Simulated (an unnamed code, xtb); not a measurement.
# Ligand exchange: SiH3(SH) + BH(CH3)(SiH3) → SiH3(SiH3) + BH(CH3)(SH)

Species: SiH3(SH) (sulfanylsilane), singlet; BH(CH3)(SiH3), singlet; SiH3(SiH3) (disilane), singlet; BH(CH3)(SH), singlet. The partners trade SH for SiH3: Si–SH and B–SiH3 bonds give way to Si–SiH3 and B–SH.

Shapes, held fixed at every level: PBE0-D4/def2-TZVP. Flexible molecules stand in one conformer, not always the lowest. Programs: unnamed code, xtb 6.7.1. The zero-point and thermal change to 298 K, harmonic and unscaled (PBE0-D4/def2-TZVP), is +2.7 kJ/mol.

| level | kind | ΔH(298 K) (kJ/mol) | less CCSD(T)/CBS estimate | core time (sum over the molecules) |
| --- | --- | --- | --- | --- |
| GFN1-xTB | semi-empirical | +52.2 | +116.2 | – |
| HF/def2-TZVPP | Hartree–Fock | -54.6 | +9.4 | – |
| r2SCAN-D4/def2-TZVPP | meta-GGA | -69.5 | -5.5 | 29 s |
| B3LYP-D4/def2-TZVPP | global hybrid | -66.4 | -2.4 | 23 s |
| BHLYP-D4/def2-TZVPP | global hybrid | -62.8 | +1.2 | 17 s |
| wB97M-V/def2-TZVPP | range-separated hybrid | -62.8 | +1.2 | 65 s |
| MP2/def2-TZVPP | perturbation theory | -66.3 | -2.3 | – |
| CCSD(T)/CBS estimate | coupled cluster or CI | -64.0 | 0.0 | 4.6 min |

The highest level, CCSD(T)/CBS estimate, gives ΔH(298 K) = -64.0 kJ/mol; the levels span -69.5 to +52.2. They disagree on the sign: 1 of 8 are positive. GFN1-xTB strays far from the other rows. The column of differences is taken from that level and isn't an error. No measured value is set beside it here. The CBS estimate extrapolates MP2 from def2-TZVPP and def2-QZVPP and adds CCSD(T) − MP2 in the triple-zeta set, cores frozen. Core time is wall time times threads, on shared x86 and Arm servers, and rough.

Run times on various Arm Neoverse and Intel Xeon processors (where recorded), for example: PBE0-D4/def2-TZVP vibrational analysis in the unnamed code (4 runs, 6 to 10 atoms), 20 s to 1.8 min each on 2 threads. Some hosts were shared, so the times are rough. The unnamed code was a development build.
